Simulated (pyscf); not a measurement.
Single points on ωB97X-D3(BJ)/def2-SVP structures (PySCF, gas phase).

**Question.** `[NH2][InH][O][SiH3]` + `[H][H]` → `[NH2][InH2]` + `[OH][SiH3]`
Surface: singlet. Broken: In–O, H–H. Formed: H–In, H–O. Give ΔE‡ and ΔE from ωB97M-D3(BJ)/def2-TZVP, relative to the separated reactants.

**Answer.** ΔE‡ = 21.5 kcal/mol, ΔE = +6.9 kcal/mol. Zero-point energy shifts the barrier by +2.0 kcal/mol. It is a four-centre exchange, with an imaginary mode of 1281i cm⁻¹. On the product side the descent ends in an adduct with a N–Si, In–O contact (not fully relaxed), 15.6 kcal/mol under the separated species and 27.3 kcal/mol under the saddle at ωB97X-D3(BJ)/def2-TZVP. What is counted as broken (In–O) persists as a longer contact in the product adduct; parting that adduct is a step of its own. At the saddle there is also a short H–In contact that neither side keeps. This is the saddle that the search found; another between the same sides may lie lower. Elements past Kr carry the def2 core potentials, without spin-orbit coupling.
